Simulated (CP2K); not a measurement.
# H3NO (hydroxylamine): PBE0/TZV2P-MOLOPT-PBE0-GTH (core potential)

What is the vertical ionisation energy of H3NO (hydroxylamine) at PBE0/TZV2P-MOLOPT-PBE0-GTH (core potential)? 

The calculation is run with CP2K 2026.2.

1 further run of the same task is left out (set aside as unsound or not needed).

**1. The system as given**

H3NO has 5 atoms, charge 0, and is taken as a singlet. SMILES: `NO`. The coordinates come from a PBE0-D4/def2-TZVP relaxation. This is one conformer, not always the lowest.

Bond lengths: N1–O2 1.422 Å, N1–H3 1.016 Å, N1–H4 1.016 Å, O2–H5 0.960 Å. Angles: N1–O2–H5 102.8°, O2–N1–H3 104.5°, O2–N1–H4 104.5°, H3–N1–H4 106.0°.

**2. The energy at PBE0/TZV2P-MOLOPT-PBE0-GTH (core potential)**

Contents of molecule.inp:

```
&GLOBAL
    PROJECT_NAME molecule
    RUN_TYPE ENERGY
    PRINT_LEVEL MEDIUM
&END

&FORCE_EVAL
    METHOD Quickstep
    &DFT
        BASIS_SET_FILE_NAME BASIS_MOLOPT_UZH
        BASIS_SET_FILE_NAME BASIS_ADMM_UZH
        POTENTIAL_FILE_NAME POTENTIAL_UZH
        &QS
            METHOD GPW
            EPS_DEFAULT 1.0E-10
        &END
        &MGRID
            CUTOFF 400
            REL_CUTOFF 50
            NGRIDS 4
        &END
        &POISSON
            PERIODIC NONE
            POISSON_SOLVER MULTIPOLE
        &END
        &SCF
            SCF_GUESS ATOMIC
            EPS_SCF 1.0E-06
            MAX_SCF 150
            ADDED_MOS 3
            &DIAGONALIZATION
                ALGORITHM STANDARD
            &END
            &MIXING
                METHOD DIRECT_P_MIXING
                ALPHA 0.4
            &END
        &END
        &XC
            &XC_FUNCTIONAL
                &PBE
                    SCALE_X 0.75
                    SCALE_C 1.0
                &END
            &END
            &HF
                FRACTION 0.25
                &SCREENING
                    EPS_SCHWARZ 1.0E-09
                &END
                &MEMORY
                    MAX_MEMORY 1050
                &END
            &END
        &END
        &AUXILIARY_DENSITY_MATRIX_METHOD
            ADMM_TYPE ADMMS
            EXCH_CORRECTION_FUNC PBEX
        &END
        &PRINT
            &MOMENTS
                PERIODIC F
                REFERENCE COM
                MAX_MOMENT 1
            &END
            &MO ON
                ENERGIES T
                OCCUPATION_NUMBERS T
                NDIGITS 6
                &EACH
                    QS_SCF 0
                &END
                ADD_LAST NUMERIC
            &END
            &HIRSHFELD OFF
            &END
        &END
    &END
    &SUBSYS
        &CELL
            ABC 9.2 9.2 8
            PERIODIC NONE
        &END
        &COORD
            N      4.453200     4.336170     3.647905
            O      4.982780     5.363500     4.477135
            H      4.455630     3.507440     4.235845
            H      3.476670     4.587620     3.522865
            H      5.723330     5.692560     3.961635
        &END
        &KIND N
            BASIS_SET ORB TZV2P-MOLOPT-PBE0-GTH-q5
            BASIS_SET AUX_FIT admm-tzp-q5
            POTENTIAL GTH-PBE0-q5
        &END
        &KIND O
            BASIS_SET ORB TZV2P-MOLOPT-PBE0-GTH-q6
            BASIS_SET AUX_FIT admm-tzp-q6
            POTENTIAL GTH-PBE0-q6
        &END
        &KIND H
            BASIS_SET ORB TZV2P-MOLOPT-PBE0-GTH-q1
            BASIS_SET AUX_FIT admm-tzp-q1
            POTENTIAL GTH-PBE0-q1
        &END
    &END
&END
```

Command:

```bash
$ OMP_NUM_THREADS=1 cp2k.psmp -i molecule.inp -o molecule.out
```

What it wrote:

```text
CP2K| version string:                                       CP2K version 2026.2
[...]
 GLOBAL| Method name                                                        CP2K
[...]
 GLOBAL| Run type                                                         ENERGY
[...]
 DFT| Spin restricted Kohn-Sham (RKS) calculation                            RKS
 DFT| Multiplicity                                                             1
[...]
 DFT| Charge                                                                   0
[...]
 FUNCTIONAL| PBE:
 QS| Method:                                                                 GPW
[...]
 QS| Density cutoff [a.u.]:                                                200.0
[...]
 QS| Relative density cutoff [a.u.]:                                        25.0
[...]
                             - Atoms:                                          5
[...]
                             - Spherical basis functions:                    100
[...]
 Number of electrons:                                                         14
[...]
     1 P_Mix/Diag. 0.40E+00    1.9     2.55887481       -25.5206968699 -2.55E+01
[...]
    14 DIIS/Diag.  0.12E-05    1.4     0.00000095       -27.6743769354 -3.74E-11
  *** SCF run converged in    14 steps ***
[...]
  Overlap energy of the core charge distribution:               0.00000021137188
  Self energy of the core charge distribution:                -70.21210272309733
  Core Hamiltonian energy:                                     20.56853019657056
  Hartree energy:                                              29.04503322350130
  Exchange-correlation energy:                                 -5.43730983628138
  Hartree-Fock Exchange energy:                                -1.63852800745458
  Total energy:                                               -27.67437693538955
[...]
                     Mulliken Population Analysis
 #  Atom  Element  Kind  Atomic population                           Net charge
       1     N        1          5.086005                             -0.086005
       2     O        2          6.249287                             -0.249287
       3     H        3          0.905396                              0.094604
       4     H        3          0.906001                              0.093999
       5     H        3          0.853311                              0.146689
 # Total charge                             14.000000                 -0.000000
[...]
  Dipole moment [Debye]
    X= -0.2825548E+00 Y= -0.4344610E+00 Z= -0.2642973E+00  Total=      0.5817616
 ENERGY| Total FORCE_EVAL ( QS ) energy [hartree]            -27.674376935389553
[...]
```

Run time: 21 s. Hardware: 1 thread of Arm Neoverse V2, shared host; peak memory 0.73 GiB.

**3. The doublet cation, same level**

Contents of job.inp:

```
&GLOBAL
    PROJECT job
    RUN_TYPE ENERGY
    PRINT_LEVEL MEDIUM
&END GLOBAL
&FORCE_EVAL
    METHOD Quickstep
    &DFT
        BASIS_SET_FILE_NAME BASIS_MOLOPT_UZH
        BASIS_SET_FILE_NAME BASIS_ADMM_UZH
        POTENTIAL_FILE_NAME POTENTIAL_UZH
        CHARGE 1
        MULTIPLICITY 2
        LSD T
        ! Quickstep
        &QS
            METHOD GPW
            EPS_DEFAULT 1.0E-10
        &END QS
        ! plane-wave cutoff in Ry
        &MGRID
            CUTOFF 400
            REL_CUTOFF 50
            NGRIDS 4
        &END MGRID
        ! cluster boundary conditions
        &POISSON
            PERIODIC NONE
            POISSON_SOLVER MULTIPOLE
        &END POISSON
        ! self-consistent field
        &SCF
            SCF_GUESS ATOMIC
            EPS_SCF 1.0E-06
            MAX_SCF 40
            &OT
                MINIMIZER DIIS
                PRECONDITIONER FULL_ALL
            &END OT
            &OUTER_SCF
                EPS_SCF 1.0E-06
                MAX_SCF 10
            &END OUTER_SCF
        &END SCF
        ! exchange and correlation
        &XC
            &XC_FUNCTIONAL
                &PBE
                    SCALE_X 0.75
                    SCALE_C 1.0
                &END PBE
            &END XC_FUNCTIONAL
            ! exact exchange
            &HF
                FRACTION 0.25
                &SCREENING
                    EPS_SCHWARZ 1.0E-09
                &END SCREENING
                &MEMORY
                    MAX_MEMORY 1050
                &END MEMORY
            &END HF
        &END XC
        &AUXILIARY_DENSITY_MATRIX_METHOD
            ADMM_TYPE ADMMS
            EXCH_CORRECTION_FUNC PBEX
        &END AUXILIARY_DENSITY_MATRIX_METHOD
        ! extra output
        &PRINT
            &MOMENTS
                PERIODIC F
                REFERENCE COM
                MAX_MOMENT 1
            &END MOMENTS
            &MO_CUBES
                NLUMO 1
                NHOMO -1
                WRITE_CUBE F
            &END MO_CUBES
            &HIRSHFELD OFF
            &END HIRSHFELD
        &END PRINT
    &END DFT
    ! atoms, cell and kinds
    &SUBSYS
        ! box in angstrom
        &CELL
            ABC 9.2 9.2 8
            PERIODIC NONE
        &END CELL
        &COORD
            N     -0.165120    -0.361290    -0.321170
            O      0.364460     0.666040     0.508060
            H     -0.162690    -1.190020     0.266770
            H     -1.141650    -0.109840    -0.446210
            H      1.105010     0.995100    -0.007440
        &END COORD
        &TOPOLOGY
            &CENTER_COORDINATES
            &END CENTER_COORDINATES
        &END TOPOLOGY
        &KIND N
            BASIS_SET ORB TZV2P-MOLOPT-PBE0-GTH-q5
            BASIS_SET AUX_FIT admm-tzp-q5
            POTENTIAL GTH-PBE0-q5
        &END KIND
        &KIND O
            BASIS_SET ORB TZV2P-MOLOPT-PBE0-GTH-q6
            BASIS_SET AUX_FIT admm-tzp-q6
            POTENTIAL GTH-PBE0-q6
        &END KIND
        &KIND H
            BASIS_SET ORB TZV2P-MOLOPT-PBE0-GTH-q1
            BASIS_SET AUX_FIT admm-tzp-q1
            POTENTIAL GTH-PBE0-q1
        &END KIND
    &END SUBSYS
&END FORCE_EVAL
```

Command:

```bash
$ OMP_NUM_THREADS=1 cp2k.psmp job.inp > job.out
```

What it wrote:

```text
CP2K| version string:                                       CP2K version 2026.2
[...]
 GLOBAL| Method name                                                        CP2K
[...]
 GLOBAL| Run type                                                         ENERGY
[...]
 DFT| Spin unrestricted (spin-polarized) Kohn-Sham calculation               UKS
 DFT| Multiplicity                                                             2
[...]
 DFT| Charge                                                                   1
[...]
 FUNCTIONAL| PBE:
 QS| Method:                                                                 GPW
[...]
 QS| Density cutoff [a.u.]:                                                200.0
[...]
 QS| Relative density cutoff [a.u.]:                                        25.0
[...]
                             - Atoms:                                          5
[...]
                             - Spherical basis functions:                    100
[...]
 Number of electrons:                                                          7
[...]
     1 OT DIIS     0.15E+00    4.1     0.09718089       -25.2505286372 -2.53E+01
[...]
    38 OT DIIS     0.15E+00    3.6     0.00000076       -27.2922927338 -1.80E-09
  *** SCF run converged in    38 steps ***
[...]
  Overlap energy of the core charge distribution:               0.00000021137188
  Self energy of the core charge distribution:                -70.21210272309733
  Core Hamiltonian energy:                                     20.11653126184302
  Hartree energy:                                              29.52639749254136
  Exchange-correlation energy:                                 -5.16595469269288
  Hartree-Fock Exchange energy:                                -1.55716428374611
  Total energy:                                               -27.29229273378006
[...]
                     Mulliken Population Analysis
 #  Atom  Element  Kind  Atomic population (alpha,beta) Net charge  Spin moment
       1     N        1         2.736102     1.911097     0.352801     0.825005
       2     O        2         3.085411     2.919313    -0.004724     0.166098
       3     H        3         0.389970     0.396730     0.213299    -0.006760
       4     H        3         0.389956     0.396754     0.213290    -0.006797
       5     H        3         0.398560     0.376106     0.225333     0.022454
 # Total charge and spin        7.000000     6.000000     1.000000     1.000000
[...]
  Dipole moment [Debye]
    X= -0.7323569E+00 Y= -0.1647068E+01 Z= -0.1486713E+01  Total=      2.3365567
[...]
 WARNING : did not converge in ot_eigensolver
 number of iterations          299  exceeded maximum
 current gradient / target gradient   9.4324795279930390E-004  /    1.0000000000000001E-005
[...]
 WARNING : did not converge in ot_eigensolver
 number of iterations          299  exceeded maximum
 current gradient / target gradient   1.2299318526333663E-004  /    1.0000000000000001E-005
[...]
 HOMO - LUMO gap [eV] :    3.980272
 ENERGY| Total FORCE_EVAL ( QS ) energy [hartree]            -27.292292733780062
[...]
```

Wall time 2.3 min (1 thread of Arm Neoverse V2, shared host); peak memory 0.97 GiB.

**4. Results**

Level: PBE0/TZV2P-MOLOPT-PBE0-GTH (core potential).

| quantity | value |
| --- | --- |
| singlet H3NO: total energy | -27.67438 Eh |
| singlet H3NO: dipole moment | 0.58 D |
| singlet H3NO: HOMO energy | -7.46 eV |
| singlet H3NO: LUMO energy | 2.03 eV |
| singlet H3NO: HOMO–LUMO gap | 9.48 eV |
| doublet cation: total energy | -27.29229 Eh |
| doublet cation: HOMO energy (highest over α and β) | -17.19 eV |
| doublet cation: LUMO energy (lowest over α and β) | -13.21 eV |
| doublet cation: ⟨S²⟩ | 0.755 |
| vertical ionisation energy (to the doublet cation) | 10.397 eV |

The vertical ionisation energy comes to 10.40 eV (1003 kJ/mol). The negative HOMO energy of the first species, 7.46 eV, lies 2.94 eV below that difference.
